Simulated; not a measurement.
Bulk modulus B0 (GPa) of 20 elemental metals, computed with PBE (plane waves, PAW) and with B3LYP (VWN-RPA form) (PAW). The set holds measured phases with no doubt noted on the run or the magnetic state but for the caveats below. 1 more of the class have both values but aren't in it, for one of these reasons: built or high-temperature cells, doubts on the run or the magnetic state, unlike cells, values of zero, layered or molecular crystals. Solids without a value at one level (not run, failed, or a magnetic order lost), or held back for tests, aren't counted.

All rows, in order of the shift (worked out from unrounded values):

```json
[
 {"solid": "fcc Ag", "PBE": "91.5", "B3LYP (VWN-RPA form)": "71.7", "shift (%)": "-22"},
 {"solid": "fcc Cu", "PBE": "141", "B3LYP (VWN-RPA form)": "111", "shift (%)": "-21"},
 {"solid": "fcc Au", "PBE": "139", "B3LYP (VWN-RPA form)": "111", "shift (%)": "-21"},
 {"solid": "fcc Pd", "PBE": "168", "B3LYP (VWN-RPA form)": "144", "shift (%)": "-14.5"},
 {"solid": "fcc Sr", "PBE": "11.6", "B3LYP (VWN-RPA form)": "10.0", "shift (%)": "-13.8"},
 {"solid": "fcc Al", "PBE": "76.9", "B3LYP (VWN-RPA form)": "67.5", "shift (%)": "-12.3"},
 {"solid": "fcc Ni", "PBE": "197", "B3LYP (VWN-RPA form)": "175", "shift (%)": "-11.2"},
 {"solid": "fcc Pb", "PBE": "39.2", "B3LYP (VWN-RPA form)": "34.9", "shift (%)": "-11.0"},
 {"solid": "bcc Cs", "PBE": "1.96", "B3LYP (VWN-RPA form)": "1.77", "shift (%)": "-9.6"},
 {"solid": "bcc Rb", "PBE": "2.78", "B3LYP (VWN-RPA form)": "2.53", "shift (%)": "-9.3"},
 {"solid": "bcc K", "PBE": "3.58", "B3LYP (VWN-RPA form)": "3.32", "shift (%)": "-7.2"},
 {"solid": "bcc Na", "PBE": "7.77", "B3LYP (VWN-RPA form)": "7.45", "shift (%)": "-4.1"},
 {"solid": "fcc Rh", "PBE": "257", "B3LYP (VWN-RPA form)": "246", "shift (%)": "-4.0"},
 {"solid": "fcc Ir", "PBE": "347", "B3LYP (VWN-RPA form)": "340", "shift (%)": "-2.3"},
 {"solid": "bcc Li", "PBE": "13.9", "B3LYP (VWN-RPA form)": "13.7", "shift (%)": "-1.3"},
 {"solid": "fcc Ca", "PBE": "17.4", "B3LYP (VWN-RPA form)": "17.2", "shift (%)": "-1.1"},
 {"solid": "bcc W", "PBE": "303", "B3LYP (VWN-RPA form)": "308", "shift (%)": "+1.8"},
 {"solid": "bcc Mo", "PBE": "259", "B3LYP (VWN-RPA form)": "264", "shift (%)": "+2.0"},
 {"solid": "bcc Ta", "PBE": "194", "B3LYP (VWN-RPA form)": "203", "shift (%)": "+4.6"},
 {"solid": "bcc V", "PBE": "182", "B3LYP (VWN-RPA form)": "202", "shift (%)": "+10.8"}
]
```

The shift from PBE to B3LYP (VWN-RPA form) has a median of -8.2 %, and eight in ten lie between -21 % and +2.2 %; B3LYP (VWN-RPA form) is the larger in 4 of 20. Each level is at its own cell, so the shift holds the change of volume too.

The program's runs of these crystals have no spin polarisation, but for fcc Ni. Meta-GGA and hybrid levels favour moments, which can bear on fcc Pd, bcc V, fcc Rh, fcc Ni.

Density-functional runs with spin start from parallel moments for fcc Ni.

Spin–orbit coupling is left out, also for the solids with elements from indium on (bcc Ta, bcc W, fcc Ir, bcc Cs, fcc Pb, fcc Au); its size isn't shown.

Each level is taken at its own relaxed cell. Caveats: the cell's volume is over a tenth larger than the published one for fcc Ag, fcc Pb and fcc Au with B3LYP (VWN-RPA form). The phase is the same; B3LYP is known to overestimate the volumes of such metals. The program's density-functional and Hartree–Fock values are scalar-relativistic unless marked +SOC, with PAW data made under PBE.
